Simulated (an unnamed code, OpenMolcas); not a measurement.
C3H8S (2-propanethiol): from total energies to a heat of formation

C3H8S: 12 atoms, total charge 0, spin state singlet. SMILES: `CC(C)S`. Geometry: relaxed at PBE0-D4/def2-TZVP. This is one conformer, not always the lowest.

Total energies at HF/3-21G (OpenMolcas 26.06); the atoms run unrestricted:

| species | state | energy (Eh) |
| --- | --- | --- |
| C3H8S | singlet | -513.167741 |
| C | triplet | -37.481070 |
| S | triplet | -395.551336 |
| H | doublet | -0.496199 |

Harmonic wavenumbers at PBE0-D4/def2-TZVP, in cm⁻¹: 196, 240, 265, 328, 336, 404, 635, 869, 915, 931, 960, 1111, 1149, 1193, 1300, 1331, 1394, 1411, 1473, 1476, 1488, 1494, 2695, 3039, 3043, 3058, 3106, 3113, 3140, 3142.

Measured heats of formation of the gaseous atoms at 298.15 K, in kJ/mol: C 716.9, S 277.0, H 218.0. Spin-orbit lowering of the atoms at 298 K (mean of the ground term's levels less their thermal mean, from spectra), in kJ/mol: C 0.02, S 1.88. Take 1 Eh = 2625.50 kJ/mol, 1 cm⁻¹ = 0.0119627 kJ/mol, RT = 2.479 kJ/mol.

Question: Work out the heat of formation of the gas at 298 K.

Answer: 
1. Electronic atomisation energy: 3 × (-37.481070) + (-395.551336) + 8 × (-0.496199) − (-513.167741) = 1.203603 Eh = 3160.1 kJ/mol.
2. Zero-point energy: half the sum of the wavenumbers, 22617.5 cm⁻¹ = 270.6 kJ/mol.
3. Thermal vibrational enthalpy, Σ hcν̃/(exp(hcν̃/kT) − 1): 8.0 kJ/mol. Translation, rotation and pV of a non-linear molecule: 4 RT = 9.9 kJ/mol.
4. The 12 free atoms carry 5/2 RT each: 74.4 kJ/mol.
5. Spin-orbit coupling lowers the free atoms by 3 × 0.02 + 1.88 = 1.9 kJ/mol.
6. Atomisation enthalpy at 298 K: 3160.1 − 1.9 − 270.6 − 8.0 − 9.9 + 74.4 = 2944.1 kJ/mol.
7. Sum of the atoms' heats of formation: 4171.7 kJ/mol. Heat of formation: 4171.7 − 2944.1 = +1227.6 kJ/mol.

The tabulated value is -76.2 kJ/mol (CRC Handbook of Chemistry and Physics), so this level is off by +1303.8 kJ/mol, or 30.7 % of the atomisation enthalpy. Hartree–Fock leaves out correlation, which is larger in the molecule than in the atoms, so it underbinds and puts the heat of formation too high. A basis without polarisation functions underbinds badly. Anharmonicity and any spin-orbit splitting of the molecule are left out.

Wall-clock: PBE0-D4/def2-TZVP vibrational analysis in the unnamed code (12 atoms), 93 s on 4 threads, on Arm Neoverse V1 or Arm Neoverse V2 (where recorded). Time covers all that its run computed. Some hosts were shared, and one program was a development build of the unnamed code.
